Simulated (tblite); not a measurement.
# Li3H3 ((LiH)3 ring) at GFN2-xTB (GBe ε = 2.0, born kernel still)

Aim: the vertical electron affinity of Li3H3 ((LiH)3 ring) at GFN2-xTB (GBe ε = 2.0, born kernel still), from 2 runs. 

The calculation is run with tblite 0.8.0.

3 further runs of the same task are left out: 3 set aside as unsound or not needed.

## Step 1: The system as given

Li3H3 has 6 atoms, charge 0, and is taken as a singlet. Geometry: a GFN2-xTB relaxation, a rough one for these elements and not checked as a minimum.

Bond lengths: Li1–H2 1.583 Å, H2–Li3 1.582 Å, Li3–H4 1.583 Å, H4–Li5 1.583 Å, Li1–H6 1.582 Å, Li5–H6 1.582 Å. Angles: Li1–H2–Li3 111.1°, Li3–H4–Li5 111.2°, Li1–H6–Li5 111.1°, H2–Li1–H6 128.9°, H2–Li3–H4 128.8°, H4–Li5–H6 128.9°.

## Step 2: The response to a field at GFN2-xTB (GBe ε = 2.0, born kernel still)

File script.py:

```python
import json
import numpy as np
from tblite.interface import Calculator
from tblite.library import ffi

symbols = ["Li", "H", "Li", "H", "Li", "H"]
numbers = np.array([3, 1, 3, 1, 3, 1])
positions = np.array([  # bohr
    [0.944107, 1.693516, -2.083442],
    [3.059637, 0.271799, -0.517029],
    [1.852706, -1.452954, 1.604907],
    [-1.034549, -1.857657, 2.275117],
    [-2.796738, -0.240864, 0.478951],
    [-2.025144, 1.586161, -1.758504],
])

def dipole(field):
    tb = Calculator("GFN2-xTB", numbers, positions, charge=0, uhf=0)
    tb.set("verbosity", 0)
    tb.set("guess", 2)  # eeqbc
    tb.set("mixer-damping", 0.05)
    tb.set("accuracy", 0.01)
    tb.add("gbe-solvation", 2.0, "still")
    tb.add("electric-field", ffi.new("double[3]", list(field)))
    return tb.singlepoint()

F = 0.0005  # field step, atomic units
wfn = dipole([0.0, 0.0, 0.0])
alpha = np.array([(dipole(F * v).get('dipole') - dipole(-F * v).get('dipole')) / (2 * F) for v in np.eye(3)])
print(f"E = {wfn.get('energy'):.8f} Eh")
print("polarizability tensor (bohr^3)")
for row in alpha:
    print("".join(f"{v:12.4f}" for v in row))
w = np.linalg.eigvalsh((alpha + alpha.T) / 2)
print("principal values", np.round(w, 3), " isotropic %.3f" % w.mean())
out = {k: np.asarray(wfn.get(k)).tolist() for k in ("energy", "gradient", "charges", "dipole", "orbital-energies", "orbital-occupations")}
out.update(symbols=symbols, positions=(positions * 0.529177210903).tolist(), alpha=alpha.tolist())
json.dump(out, open("results.json", "w"))
```

Started as:

```bash
$ python script.py
```

The log of the run:

```text
E = -2.42062099 Eh
polarizability tensor (bohr^3)
     26.4793      0.2272      0.1990
      0.2272     30.7376      3.5923
      0.1990      3.5923     29.4812
principal values [26.458 26.471 33.769]  isotropic 28.899
```

Wall time 0.16 s (1 thread of Arm Neoverse V2, shared host).

## Step 3: The doublet anion

File calc.py:

```python
import json
import numpy as np
from tblite.interface import Calculator
from tblite.library import ffi

symbols = ["Li", "H", "Li", "H", "Li", "H"]
numbers = np.array([3, 1, 3, 1, 3, 1])
positions = np.array([  # bohr
    [0.944107, 1.693516, -2.083442],
    [3.059637, 0.271799, -0.517029],
    [1.852706, -1.452954, 1.604907],
    [-1.034549, -1.857657, 2.275117],
    [-2.796738, -0.240864, 0.478951],
    [-2.025144, 1.586161, -1.758504],
])

def dipole(field):
    tb = Calculator("GFN2-xTB", numbers, positions, charge=-1, uhf=1)
    tb.set("verbosity", 0)
    tb.set("accuracy", 0.01)
    tb.set("mixer-damping", 0.05)
    tb.set("guess", 2)  # eeqbc
    tb.add("gbe-solvation", 2.0, "still")
    tb.add("electric-field", ffi.new("double[3]", list(field)))
    return tb.singlepoint()

F = 0.0005  # field step, atomic units
wfn = dipole([0.0, 0.0, 0.0])
alpha = np.array([(dipole(F * v).get('dipole') - dipole(-F * v).get('dipole')) / (2 * F) for v in np.eye(3)])
print(f"E = {wfn.get('energy'):.8f} Eh")
print("polarizability tensor (bohr^3)")
for row in alpha:
    print("".join(f"{v:12.4f}" for v in row))
w = np.linalg.eigvalsh((alpha + alpha.T) / 2)
print("principal values", np.round(w, 3), " isotropic %.3f" % w.mean())
out = {k: np.asarray(wfn.get(k)).tolist() for k in ("energy", "gradient", "charges", "dipole", "orbital-energies", "orbital-occupations")}
out.update(symbols=symbols, positions=(positions * 0.529177210903).tolist(), alpha=alpha.tolist())
json.dump(out, open("results.json", "w"))
```

Started as:

```bash
$ python calc.py
```

The log of the run:

```text
E = -2.52121483 Eh
polarizability tensor (bohr^3)
     70.9566     -0.0492      0.0741
     -0.0553    122.8806     44.5404
      0.0712     44.6120    109.6493
principal values [ 70.928  71.23  161.329]  isotropic 101.162
```

Wall time 0.2 s (1 thread of Arm Neoverse V2, shared host).

## Step 4: Outcome

Level: GFN2-xTB (GBe ε = 2.0, born kernel still).

| quantity | value |
| --- | --- |
| singlet Li3H3: total energy | -2.42062 Eh |
| singlet Li3H3: dipole moment | 0.00 D |
| singlet Li3H3: HOMO energy | -10.05 eV |
| singlet Li3H3: LUMO energy | -4.01 eV |
| singlet Li3H3: HOMO–LUMO gap | 6.04 eV |
| singlet Li3H3: largest force on an atom | 0.043 eV/Å |
| singlet Li3H3: mean static polarisability | 28.9 bohr³ |
| doublet anion: total energy | -2.52121 Eh |
| doublet anion: HOMO energy (as the program lists it) | -1.56 eV |
| doublet anion: LUMO energy (as the program lists it) | -1.17 eV |
| doublet anion: largest force on an atom | 0.515 eV/Å |
| doublet anion: mean static polarisability | 101.2 bohr³ |
| vertical electron affinity (to the doublet anion) | 2.737 eV |

In words: At fixed nuclei the extra electron is bound by 2.74 eV (63 kcal/mol). A minimal valence basis can't be trusted even for the sign of an electron affinity. No empirical shift is applied, and without it xTB methods put this difference several eV too high.
